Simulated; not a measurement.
The S1–S2 bond of S2 is stretched (multiplicity 3).


Correlated levels freeze the cores.

The values were computed with an electronic-structure code (Gaussian orbitals).

FIC-MRCISD+Q on CASSCF(12,8)/cc-pV(T+d)Z, total energies (hartree):

```tsv
R (Å)	CASSCF	MRCISD	weight c² of the reference
1.904	-795.132052	-795.419602	0.88986
3.331	-795.009027	-795.276671	0.89017
7.615	-795.007289	-795.272696	0.89075
```

Problem. Add the Davidson correction (E_MRCISD − E_CASSCF)(1 − c²)/c² and give the energies above the first point at the three levels.

Solution. 
Corrections (hartree): -0.035590, -0.033023, -0.032553. Above the first point (kcal/mol):
- R = 3.331 Å: CASSCF 77.2, MRCISD 89.7, with the correction 91.3
- R = 7.615 Å: CASSCF 78.3, MRCISD 92.2, with the correction 94.1

The program is a first-principles code.
